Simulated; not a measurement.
C4H8O2, SMILES `CCC(=O)OC`, charge 0, multiplicity 1.

Q: Give a relaxed structure at PBE0-D4/def2-TZVP (the Gaussian-basis code of the program). (An estimate is asked.)

A: the program gave:
Z-matrix (Å, degrees):
```
C
C 1 1.526
H 1 1.091 2 110.4
H 1 1.092 2 111.0 3 -119.9
H 1 1.092 2 110.8 3 119.7
C 2 1.502 1 110.8 3 -178.6
H 2 1.090 1 110.5 3 -59.9
H 2 1.092 1 110.1 3 60.4
O 6 1.342 2 111.4 1 -82.9
O 6 1.202 2 125.4 1 95.2
C 9 1.423 6 115.2 2 177.2
H 11 1.091 9 110.6 6 60.7
H 11 1.091 9 110.7 6 -59.8
H 11 1.088 9 105.9 6 -179.6
```
This is one stationary point; other conformers may exist.

Wall time of a run on this molecule (14 atoms): PBE0-D4/def2-TZVP relaxation, 85 s. It ran on one NVIDIA H100 GPU, with 2 threads of AMD EPYC 7R13. The host and GPU were shared, and the program was a development build.
